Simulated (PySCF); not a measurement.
Gas-phase reaction: 5 C2H2 (acetylene) + 2 H → 2 C5H6 (cyclopentadiene)

Energies from PySCF, thermal terms from the rigid-rotor harmonic-oscillator model, ideal gas at 1 bar. The comparison is the NASA 1993 polynomial table, which mixes measured and estimated data. † marks an energy on the PBE0/def2-TZVP geometry and frequencies; other levels use their own. CCSD(T) freezes the core. 6-31G* has spherical d functions here. Open shells (unrestricted): H (multiplicity 2); the rest are closed-shell singlets. B3LYP is the form with VWN-RPA correlation. CCSD(T) isn't extrapolated to the basis-set limit. The table's entry may be an old estimate for C5H6 (cyclopentadiene) (not checked at source).

```json
[
 {"level": "table", "ΔH°(298 K), kJ": "-1308.4"},
 {"level": "B3LYP/6-31G*", "ΔH°(298 K), kJ": "-1408.0"},
 {"level": "CCSD(T)/def2-SVP†", "ΔH°(298 K), kJ": "[?]"},
 {"level": "M06-2X/def2-TZVP†", "ΔH°(298 K), kJ": "[?]"},
 {"level": "PBE/def2-TZVP†", "ΔH°(298 K), kJ": "[?]"},
 {"level": "PBE0/def2-QZVP†", "ΔH°(298 K), kJ": "-1427.4"},
 {"level": "PBE0/def2-SVP†", "ΔH°(298 K), kJ": "-1513.2"},
 {"level": "PBE0/def2-TZVP", "ΔH°(298 K), kJ": "-1433.0"},
 {"level": "LDA/def2-TZVP†", "ΔH°(298 K), kJ": "[?]"},
 {"level": "ωB97M-V/def2-TZVP†", "ΔH°(298 K), kJ": "-1347.4"}
]
```

Some entries are withheld; supply them.


- CCSD(T)/def2-SVP†, ΔH°(298 K), kJ: -1334.2
- M06-2X/def2-TZVP†, ΔH°(298 K), kJ: -1317.4
- PBE/def2-TZVP†, ΔH°(298 K), kJ: -1379.9
- LDA/def2-TZVP†, ΔH°(298 K), kJ: -1642.3
